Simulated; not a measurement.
A made-up structure of C$_{3}$H$_{6}$N (charge +1), singlet:

C1  (-1.394, 0.706, -0.900)
C2  (-0.375, 0.023, -0.228)
C3  (0.522, -0.677, 0.389)
N4  (1.669, -0.488, 1.036)
H5  (1.274, -0.573, 1.972)
H6  (-2.362, 0.725, -0.392)
H7  (-0.985, 1.744, -0.796)
H8  (0.141, -1.714, 0.298)
H9  (2.069, 0.428, 1.150)
H10  (2.164, -1.273, 1.420)
(Å)

It is relaxed with PBE-D4/def2-SVP and then PBE0-D4/def2-TZVP. Atoms count as bonded within 1.22 times the sum of their covalent radii (H–H: 0.88 Å). The end point is not checked to be a true minimum.

Does its bonding change? (Judge from chemistry; the calculation decides.)

The calculation gives: No: no bond forms or breaks.

Where it ends: The first stage lowers the energy by 4.43 eV in 14 steps. It ends as C₃H₆N ([CH2][C][CH][NH3]), total charge +1:
```
atom    x (Å)    y (Å)    z (Å)
  C1  -1.2111   0.9076  -0.6092
  C2  -0.4060   0.0252  -0.1113
  C3   0.3796  -0.8901   0.3669
  N4   1.4848  -0.5138   1.2768
  H5   1.3889  -0.9633   2.1926
  H6  -2.1272   1.1816  -0.0940
  H7  -0.9935   1.3906  -1.5575
  H8   0.3172  -1.9520   0.1676
  H9   1.4929   0.4986   1.4236
 H10   2.3964  -0.7831   0.8944
```

Labels in which every atom is bracketed show which atoms are joined, not bond orders.

For scale, one of the runs: PBE0-D4/def2-TZVP relaxation, 160 basis functions, launched by `dft run in.yaml --threads 2 --pin off --events-out ev --progress --plain --max-ram 4352MiB`. The run took about 11 s on 2 CPU threads of an AMD EPYC 9R45 (shared host).
